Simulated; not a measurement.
# Redistribution: C2H3F + CH4S → C2H4S + CH3F

Species: C2H3F `C=CF`, singlet; CH4S (methanethiol) `CS`, singlet; C2H4S `C=CS`, singlet; CH3F (fluoromethane) `CF`, singlet. The partners trade F for SH; both sit on C, so the bond types are kept.

Shapes, held fixed at every level: PBE0-D4/def2-TZVP. Flexible molecules stand in one conformer, not always the lowest. Programs: an electronic-structure code. Electronic energies: no zero-point or thermal term.

```csv
level,kind,ΔE (kJ/mol),less CCSD(T)/CBS estimate,core time (sum over the molecules)
PBE-D4/def2-TZVPP,GGA,+9.2,+1.3,8 s
r2SCAN-D4/def2-TZVPP,meta-GGA,+9.7,+1.8,15 s
B3LYP-D4/def2-TZVPP,global hybrid,+7.4,-0.5,10 s
B2PLYP/def2-TZVPP,double hybrid,+8.5,+0.6,13 s
MP2/def2-TZVPP,perturbation theory,+6.1,-1.8,–
CCSD(T)/def2-TZVPP,coupled cluster or CI,+8.8,+0.9,51 s
CCSD(T)/CBS estimate,coupled cluster or CI,+7.9,0.0,1.8 min
```

The highest level, CCSD(T)/CBS estimate, gives ΔE = +7.9 kJ/mol; the levels span +6.1 to +9.7. The column of differences is taken from that level and isn't an error. No measured value is set beside it here. The CBS estimate extrapolates MP2 from def2-TZVPP and def2-QZVPP and adds CCSD(T) − MP2 in the triple-zeta set, cores frozen. Core time is wall time times threads, on shared x86 and Arm servers, and rough.

Run times: 23 of the runs behind this (inputs of 5 to 7 atoms) took 0.4 to 30 s of wall time each (median 1.4 s), on 2 to 4 threads of AMD EPYC 7R13 or Intel Xeon 6975P-C (where recorded). Some hosts were shared, and the program was a development build.
